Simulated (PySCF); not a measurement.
## Identify the compound

The spectra below were simulated for a compound C₃H₃F₃.

¹H NMR (400 MHz, computed): δ 2.15 (m, 3H).

¹³C{¹H} NMR (computed): δ 166.6 (C), 135.4 (C), 15.1 (CH3).

[PySCF 2.14.0 with density-fitted response routines: PBE0/pcSseg-1 with gauge-including orbitals; structure optimised with GFN2-xTB; gas phase; single conformer; rapidly exchanging positions averaged; non-relativistic Hamiltonian]

References, each an isolated molecule treated in the same way: ¹H (σ = 31.72 ppm) and ¹³C (σ = 186.93 ppm) vs TMS.

**Question.** Which candidate is it?
A. F/C=C\C(F)F
B. C=C(F)C(F)F
C. CC(F)=C(F)F

**Answer.** C. 

- The formula gives 1 degree of unsaturation (no ring in the answer).
- 3 carbon signals for 3 carbons: no two carbons are equivalent.
- Carbon types of the structure: 2 × C, 1 × CH3, which accounts for all hydrogens.
- δC 166.6, 135.4: fully substituted alkene carbon.
- δC 15.1: allylic methyl carbon; aliphatic region, no heteroatom directly attached.
- δH 2.15: hydrogen on an allylic methyl carbon; allylic position.

The others: C=C(F)C(F)F would give 3 signals for carbon-bound and other non-exchanging H, not 1; F/C=C\C(F)F would give 3 signals for carbon-bound and other non-exchanging H, not 1.

Splittings by ¹⁹F in the carbon and heteronuclear signals aren't shown, as no couplings were computed. Shifts are as computed. Against solution values, carbons near 30 ppm lie about +3 ppm off and those near 130 ppm about +5 ppm (rms about the fit 2.1 ppm; single classes can miss by 10 ppm). Of 1328 compounds with measured shifts, 309 miss one by over three times the rms of a fit or turn the order of signals round; such compounds aren't used in these exercises. Signals without a measured value on file couldn't be tested in this way; 1H shifts scatter by 0.2 ppm about their fit, and single ones miss by 0.5 ppm.

Cost: 3 timed runs behind this (PBE0/pcSseg-1 NMR shielding; inputs of 9 atoms) took 12 to 45 s of wall time each, on one thread of Arm Neoverse N1 or Intel Xeon at 2.5 GHz. The hosts were shared with other jobs, which can slow a run.
